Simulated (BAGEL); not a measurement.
# HF/3-21G (density fitting with qzvpp-jkfit) run of C3H4F2 (SMILES C=CC(F)F)

Aim: the vertical singlet–triplet gap of C3H4F2 at HF/3-21G (density fitting with qzvpp-jkfit), from 2 runs. 

The results are computed with BAGEL 1.2.2.

2 further runs of the same task are left out: 2 set aside as unsound or not needed.

## (1) Starting point

C3H4F2 has 9 atoms, charge 0, and is taken as a singlet. SMILES: `C=CC(F)F`. Geometry: relaxed at PBE0-D4/def2-TZVP. This is one conformer, not always the lowest.

Bond lengths: C1–C2 1.322 Å, C2–C3 1.490 Å, C3–F4 1.354 Å, C3–F5 1.363 Å, C1–H6 1.083 Å, C1–H7 1.083 Å, C2–H8 1.086 Å, C3–H9 1.097 Å. Some angles: C1–C2–C3 123.8°, C2–C3–F4 111.8°, C2–C3–F5 109.7°, F4–C3–F5 107.5°, C1–C2–H8 121.8°, C3–C2–H8 114.4°, C2–C1–H6 121.3°, C2–C1–H7 121.1°, C2–C3–H9 112.9°, F4–C3–H9 107.6°.

## (2) The energy at HF/3-21G (density fitting with qzvpp-jkfit)

calc.json

```json
{ "bagel" : [

{
  "title" : "molecule",
  "basis" : "3-21g",
  "df_basis" : "qzvpp-jkfit",
  "angstrom" : true,
  "geometry" : [
    { "atom" : "C", "xyz" : [   -0.521900,   -0.520600,   -1.183700 ] },
    { "atom" : "C", "xyz" : [    0.228000,   -0.538200,   -0.095400 ] },
    { "atom" : "C", "xyz" : [    0.252000,    0.558900,    0.913000 ] },
    { "atom" : "F", "xyz" : [   -0.462400,    1.634000,    0.503400 ] },
    { "atom" : "F", "xyz" : [    1.535300,    0.972500,    1.112300 ] },
    { "atom" : "H", "xyz" : [   -1.169700,    0.318600,   -1.407000 ] },
    { "atom" : "H", "xyz" : [   -0.507700,   -1.345300,   -1.885700 ] },
    { "atom" : "H", "xyz" : [    0.877500,   -1.376400,    0.137500 ] },
    { "atom" : "H", "xyz" : [   -0.142500,    0.250400,    1.888600 ] }
  ]
},
{
  "title" : "hf"
},
{
  "title" : "print",
  "file" : "orbitals.molden",
  "orbitals" : true
}

]}
```

Launch:

```sh
$ BAGEL_NUM_THREADS=1 BAGEL calc.json > calc.out
```

The log of the run:

```text
* using 1 threads per process

  ===============================================================
  ===============================================================

  *** Geometry ***

  { "atom" : "C", "xyz" : [     -0.986248,     -0.983791,     -2.236869 ] },
  { "atom" : "C", "xyz" : [      0.430858,     -1.017051,     -0.180280 ] },
  { "atom" : "C", "xyz" : [      0.476211,      1.056168,      1.725320 ] },
  { "atom" : "F", "xyz" : [     -0.873809,      3.087812,      0.951288 ] },
  { "atom" : "F", "xyz" : [      2.901297,      1.837759,      2.101942 ] },
  { "atom" : "H", "xyz" : [     -2.210413,      0.602067,     -2.658845 ] },
  { "atom" : "H", "xyz" : [     -0.959414,     -2.542249,     -3.563457 ] },
  { "atom" : "H", "xyz" : [      1.658235,     -2.601019,      0.259837 ] },
  { "atom" : "H", "xyz" : [     -0.269286,      0.473187,      3.568937 ] },

  Number of auxiliary basis functions:      451

  Since a DF basis is specified, we compute 2- and 3-index integrals:
    o Being stored without compression. Storage requirement is 0.010 GB

  Number of basis functions:       53
  Number of electrons      :       40

    * METHOD: MOLECULE                             0.15

  *** RHF ***

  === Nuclear Repulsion ===
   176.6594452947

      * DIIS with orbital gradients will be used.

  === RHF iteration (3-21g) ===
      0       -312.91930469          0.02585845           0.03
      1       -313.03302260          0.01402850           0.03
      2       -313.06779998          0.00184045           0.03
      3       -313.06890854          0.00049217           0.03
      4       -313.06898064          0.00013264           0.03
      5       -313.06898907          0.00004368           0.03
      6       -313.06898976          0.00001613           0.03
      7       -313.06898988          0.00000307           0.03
      8       -313.06898988          0.00000143           0.03
      9       -313.06898988          0.00000054           0.03
     10       -313.06898988          0.00000018           0.03
     11       -313.06898988          0.00000009           0.03
     12       -313.06898988          0.00000002           0.03
     13       -313.06898988          0.00000001           0.03
    * SCF iteration converged.

    * Permanent dipole moment:
           (    0.434541,     0.932756,     0.085409) a.u.

    * METHOD: HF                                   0.48

    * METHOD: PRINT                                0.01

  ===============================================================
```

Run time: 0.81 s. Hardware: 1 thread of Arm Neoverse V1, shared host; peak memory 0.084 GiB.

## (3) The triplet, same level

input.json

```json
{ "bagel" : [

{
  "title" : "molecule",
  "basis" : "3-21g",
  "df_basis" : "qzvpp-jkfit",
  "angstrom" : true,
  "geometry" : [
    { "atom" : "C", "xyz" : [      -0.521900,      -0.520600,      -1.183700 ] },
    { "atom" : "C", "xyz" : [       0.228000,      -0.538200,      -0.095400 ] },
    { "atom" : "C", "xyz" : [       0.252000,       0.558900,       0.913000 ] },
    { "atom" : "F", "xyz" : [      -0.462400,       1.634000,       0.503400 ] },
    { "atom" : "F", "xyz" : [       1.535300,       0.972500,       1.112300 ] },
    { "atom" : "H", "xyz" : [      -1.169700,       0.318600,      -1.407000 ] },
    { "atom" : "H", "xyz" : [      -0.507700,      -1.345300,      -1.885700 ] },
    { "atom" : "H", "xyz" : [       0.877500,      -1.376400,       0.137500 ] },
    { "atom" : "H", "xyz" : [      -0.142500,       0.250400,       1.888600 ] }
  ]
},

{
  "title" : "uhf",
  "nopen" : 2
},

{
  "title" : "print",
  "file" : "orbitals.molden",
  "orbitals" : true
}

]}
```

Launch:

```sh
$ BAGEL_NUM_THREADS=1 BAGEL input.json > input.out
```

The log of the run:

```text
* using 1 threads per process

  ===============================================================
  ===============================================================

  *** Geometry ***

  { "atom" : "C", "xyz" : [     -0.986248,     -0.983791,     -2.236869 ] },
  { "atom" : "C", "xyz" : [      0.430858,     -1.017051,     -0.180280 ] },
  { "atom" : "C", "xyz" : [      0.476211,      1.056168,      1.725320 ] },
  { "atom" : "F", "xyz" : [     -0.873809,      3.087812,      0.951288 ] },
  { "atom" : "F", "xyz" : [      2.901297,      1.837759,      2.101942 ] },
  { "atom" : "H", "xyz" : [     -2.210413,      0.602067,     -2.658845 ] },
  { "atom" : "H", "xyz" : [     -0.959414,     -2.542249,     -3.563457 ] },
  { "atom" : "H", "xyz" : [      1.658235,     -2.601019,      0.259837 ] },
  { "atom" : "H", "xyz" : [     -0.269286,      0.473187,      3.568937 ] },

  Number of auxiliary basis functions:      451

  Since a DF basis is specified, we compute 2- and 3-index integrals:
    o Being stored without compression. Storage requirement is 0.010 GB

  Number of basis functions:       53
  Number of electrons      :       40

    * METHOD: MOLECULE                             0.16

  *** Open-shell HF ***

  === Nuclear Repulsion ===
   176.6594452947

      * DIIS with orbital gradients will be used.

  === UHF iteration (3-21g) ===
      0       -312.73203794          0.05355314           0.07
      1       -312.88259879          0.02908180           0.07
      2       -312.91968285          0.01600653           0.07
      3       -312.93303463          0.00255614           0.07
      4       -312.93567167          0.00115961           0.07
      5       -312.93624438          0.00059542           0.07
      6       -312.93641641          0.00012703           0.07
      7       -312.93642192          0.00004599           0.07
      8       -312.93642283          0.00001345           0.07
      9       -312.93642293          0.00000597           0.07
     10       -312.93642295          0.00000250           0.07
     11       -312.93642296          0.00000087           0.07
     12       -312.93642296          0.00000044           0.07
     13       -312.93642296          0.00000025           0.07
     14       -312.93642296          0.00000012           0.07
     15       -312.93642296          0.00000006           0.07
     16       -312.93642296          0.00000002           0.07
     17       -312.93642296          0.00000001           0.07
    * SCF iteration converged.

    * S^2 (UHF) is 2.0194

    * Permanent dipole moment:
           (    0.362183,     0.948518,    -0.001312) a.u.

    * METHOD: UHF                                  1.37

    * METHOD: PRINT                                0.01

  ===============================================================
```

Wall time 1.7 s (1 thread of Arm Neoverse V1, shared host); peak memory 0.084 GiB.

## (4) Summary of results

Level: HF/3-21G (density fitting with qzvpp-jkfit).

```
                                        quantity          value
                           singlet: total energy  -313.06899 Eh
                          singlet: dipole moment         2.62 D
                            singlet: HOMO energy      -10.94 eV
                            singlet: LUMO energy        4.10 eV
                          singlet: HOMO–LUMO gap       15.05 eV
                           triplet: total energy  -312.93642 Eh
                          triplet: dipole moment         2.58 D
                                   triplet: ⟨S²⟩          2.019
vertical energy of the triplet above the singlet       3.607 eV
```

At this shape the triplet lies 3.61 eV (348 kJ/mol) above the singlet.
